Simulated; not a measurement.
## GeSe (Pnma, No. 62)

Level of theory: r²SCAN (PAW).

Settings: plane-wave cutoff 560 eV, 4×10×8 k mesh (along the axes of the cell as run), Fermi–Dirac smearing 0.01 eV, scalar-relativistic PAW data made under PBE.

Cell (measured lattice):

GeSe is modelled in the orthorhombic space group Pnma (No. 62), Pearson symbol oP8. Lattice parameters: a = 10.820 Å, b = 3.850 Å, c = 4.400 Å, α = 90.00°, β = 90.00°, γ = 90.00°. Ge on 4c is coordinated by 3 Se at 2.568–2.590 Å (trigonal pyramidal). Se on 4c is coordinated by 3 Ge at 2.568–2.590 Å (trigonal pyramidal). (Neighbours: up to the widest gap in distance over summed covalent radii, below 1.35, at either atom.)

- band gap = 0.89 eV (indirect)
- smallest direct gap on the k points sampled = 1.07 eV

Note: cell and atoms aren't relaxed at this level (largest force component 0.19 eV/Å, pressure 0.8 GPa).

Spin–orbit coupling is not included.

Static lattice: no zero-point or thermal effects.
